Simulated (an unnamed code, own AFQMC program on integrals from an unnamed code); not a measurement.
**C$_{2}$H$_{6}$AlO, doublet in def2-SVP, levels against AFQMC with the constraint released**

| atom | x (Å) | y (Å) | z (Å) |
| --- | --- | --- | --- |
| Al | 0.8589 | 0.2652 | -0.5759 |
| C | 1.3559 | -1.2889 | -1.6827 |
| O | -0.6711 | 0.9512 | -0.8937 |
| C | -1.5254 | 1.9775 | -0.5246 |
| H | 1.9129 | -0.9425 | -2.5698 |
| H | 0.4476 | -1.8098 | -2.0272 |
| H | 1.9982 | -1.9986 | -1.1397 |
| H | -1.7838 | 1.9431 | 0.5503 |
| H | -1.0929 | 2.9754 | -0.7260 |
| H | -2.4708 | 1.9099 | -1.0913 |

Basis def2-SVP. Noble-gas cores (and the filled d shells of Ga–Kr and In–Xe) are frozen. The unnamed code and our own AFQMC program on the same integrals; the CISD trial comes from CCSD amplitudes, and released means the phaseless constraint is let go. ± is one standard error of the sampling.

Determinant: UHF, the one that the program's search chose, which needn't be the lowest solution. The geometry is a PBE0/def2-SVP stationary point of this or a neighbouring charge and spin state.

No full CI on the walks' own integrals is used here. The released AFQMC energy serves as the reference, which it does only where one determinant dominates, the energy is flat over the last release times and near the phaseless one (40 meV or 2 meV an electron, half that with transition metals). On small molecules, where full CI could be run and the noise was under 10 meV, such values lay within 10 meV of it in 19 cases of 20, a flattering rate, since the rule was set on those same cases; what remains of the bias isn't in the error bar.

Cautions: the ph-AFQMC/HF walk drifts between its halves (2.9 errors); the released value is read at 0.90 1/Eh with a noise of 20 meV, more than in the cases checked (meV from the phaseless value at times in 1/Eh: 0 ± 13 at 0.21, -2 ± 12 at 0.42, -8 ± 13 at 0.63, -17 ± 20 at 0.90).

- T1 diagnostic: 0.0155
- weight of the determinant in the CISD state: 0.821
- ⟨S²⟩ of the determinant: 0.755
- size of the correlated space: 23 electrons in 82 orbitals

Reference: AFQMC with the constraint released, correlation energy -15.743 ± 0.020 eV.

| level | E − E(reference) (kJ/mol) | share of correlation (%) |
| --- | --- | --- |
| HF | 1518.9 ± 1.9 | 0.00 |
| MP2 | 156.4 ± 1.9 | 89.70 |
| CCSD | 44.7 ± 1.9 | 97.06 |
| CCSD(T) | 6.1 ± 1.9 | 99.60 |
| ph-AFQMC/HF | -10.1 ± 6.8 | 100.66 |
| ph-AFQMC/CISD | 1.7 ± 2.2 | 99.89 |

Released energies are given only where the last usable release times agree within the noise; a slower fall can still hide under it.

Wall-clock times with 10 atoms in the input: CCSD(T)/def2-SVP in the unnamed code, 9 s on one NVIDIA H100 GPU, with one thread of AMD EPYC 7R13 (Zen 3). The hosts and some GPUs were shared, so the times are rough. The unnamed code was a development build.
